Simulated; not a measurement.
Reaction: C3H4 (SMILES CC#C) → C3H3 (SMILES C(C)#[C], doublet) + H (doublet) (the C-H bond breaks)
Each species at its own B3LYP-D3(BJ)/def2-TZVP minimum.

Wanted: bond dissociation energy (electronic), in kJ/mol. Open shells are spin-unrestricted; no spin-orbit coupling. CBS(X,Y): correlation extrapolated as X^-3, Hartree-Fock from the larger set. A bracket is a step between two methods taken in the basis named. The functionals are non-relativistic, so their misses hold any scalar relativity. Double hybrids freeze cores in their MP2 part. '+ core + X2C': CCSD(T) terms for core correlation (cc-pwCVTZ) and scalar relativity (cc-pVTZ-DK). Where a partner has so few electrons that a lower coupled-cluster level is exact, that level stands in. The UHF reference of C3H3 ([C]#CC, doublet) is spin-contaminated (<S^2> up to 0.09 over the pure value in the sets run). The determinant of C3H3 ([C]#CC, doublet) is a saddle point of the SCF energy; a lower one exists, which strains HF and MP2.

CCSD(T)/CBS(cc-pVTZ,cc-pVQZ) + [CCSDT(Q) - CCSD(T)]/cc-pVDZ + core + X2C gives 587.6 kJ/mol.

Problem. What does PBE/def2-TZVPD give here, and how do the other levels compare?

Solution. PBE gives 568.3 kJ/mol, 19.3 kJ/mol below it. Differences of the others: r2SCAN/def2-TZVPD -20.2; PBE0/def2-TZVPD -10.3; wB97M-V/def2-TZVPD 3.1; B2PLYP/def2-TZVPD 5.7; CCSD(T)/CBS(cc-pVTZ,cc-pVQZ) + core + X2C 2.2 kJ/mol.
